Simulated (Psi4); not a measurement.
HLi, triplet, at a GFN2-xTB geometry of the parent state (such geometries of metal compounds can be far from the true shape) (a higher spin typed on purpose: for a closed-shell molecule this is an excited state).

Input for Psi4:
```
memory 2 GB

molecule mol {
0 3
  Li   -0.000000   -0.000000   -0.343562
  H     0.000000    0.000000    1.030685
}

set basis 3-21g
set reference uks

energy('b3lyp')
print_variables()
```

Q: What does this run give for the number of basis functions, <S^2>?

A: 
number of basis functions: 11
<S^2>: 2.000

These values belong to the state on which the SCF converged, which isn't shown to be the lowest.
